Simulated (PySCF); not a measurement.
**FCI/SBKJC (core potential) run of [NH3]+ (SMILES [NH3+])**

Aim: the energy change on altering one bond length of [NH3]+ at FCI/SBKJC (core potential), from 2 runs. 

The results are computed with PySCF 2.14.0.

12 further runs of the same task are left out: 1 that didn't finish, 11 set aside as unsound or not needed.

## 1. Starting point

The species is [NH3]+ (4 atoms), meant as a doublet with charge +1. As SMILES, `[NH3+]`. Geometry: relaxed at GFN2-xTB.

Bond lengths: N1–H2 1.028 Å, N1–H3 1.028 Å, N1–H4 1.028 Å. Angles: H2–N1–H3 120.0°, H2–N1–H4 120.0°, H3–N1–H4 120.0°.

## 2. The energy at FCI/SBKJC (core potential)

run.py reads:

```python
# [NH3+]
from pyscf import gto, mcscf

mol = gto.Mole()
mol.atom = '''
N      0.000265    -0.001550    -0.000624
H      0.965083    -0.451172     1.623842
H     -1.881147    -0.452627    -0.169716
H      0.915799     0.905330    -1.453502
'''
mol.max_memory = 1860
mol.unit = 'bohr'
mol.ecp = {'N': 'sbkjc'}
mol.charge = 1
mol.basis = 'sbkjc'
mol.spin = 1
mol.verbose = 3
mol.build()

hf = mol.ROHF()
hf.conv_tol = 1e-10
hf.kernel()
if not hf.converged:
    hf = hf.newton().run(hf.mo_coeff, hf.mo_occ)

cas = mcscf.CASCI(hf, hf.mo_coeff.shape[-1] - 0, (mol.nelec[0] - 0, mol.nelec[1] - 0))  # full CI above the frozen core
cas.fix_spin_(ss=0.75)
cas.kernel()
e_final = cas.e_tot
print(f'total energy: {e_final:.8f} hartree')
```

The run is started by

```sh
$ OMP_NUM_THREADS=1 python run.py
```

What it wrote:

```text
converged SCF energy = -11.0852740656804
CASCI E = -11.1815312346138  E(CI) = -19.7970016221775  S^2 = 0.7500000
total energy: -11.18153123 hartree
```

It took 9.3 s on 1 thread of Arm Neoverse V2, shared host; peak memory 0.18 GiB.

## 3. The distorted shape, same level

job.py reads:

```python
from pyscf import gto, mcscf

molecule = gto.M(
    atom='''
N     -0.242091    -0.240761     0.384071
H      0.268469    -0.478691     1.243701
H     -1.237691    -0.479461     0.294591
H      0.484620     0.479080    -0.769160
''',
    basis='sbkjc',
    spin=1,
    verbose=3,
    max_memory=1860,
    ecp={'N': 'sbkjc'},
    charge=1,
)

myscf = molecule.ROHF()
myscf.conv_tol = 1e-10
myscf.kernel()
if not myscf.converged:
    myscf = myscf.newton().run(myscf.mo_coeff, myscf.mo_occ)

cas = mcscf.CASCI(myscf, myscf.mo_coeff.shape[-1] - 0, (molecule.nelec[0] - 0, molecule.nelec[1] - 0))  # full CI above the frozen core
cas.fix_spin_(ss=0.75)
cas.kernel()
e_tot = cas.e_tot
print(f'total energy: {e_tot:.8f} hartree')
```

The run is started by

```sh
$ OMP_NUM_THREADS=1 python job.py
```

What it wrote:

```text
converged SCF energy = -10.9907127166139
CASCI E = -11.1054775532080  E(CI) = -18.7407075104745  S^2 = 0.7500000
total energy: -11.10547755 hartree
```

It took 11 s on 1 thread of Arm Neoverse V2, shared host; peak memory 0.19 GiB.

## 4. Summary of results

At FCI/SBKJC (core potential):

| quantity | value |
| --- | --- |
| first shape: total energy | -11.18153 Eh |
| first shape: correlation energy | -96.3 mEh |
| distorted shape: total energy | -11.10548 Eh |
| distorted shape: correlation energy | -114.8 mEh |
| energy change with the N1–H4 bond stretched from 1.028 to 1.541 Å | 2.070 eV |

**Reading.** With the N1–H4 bond stretched from 1.028 to 1.541 Å the energy rises by 2.07 eV (48 kcal/mol). The first shape isn't relaxed at this level, so the change isn't measured from a minimum.
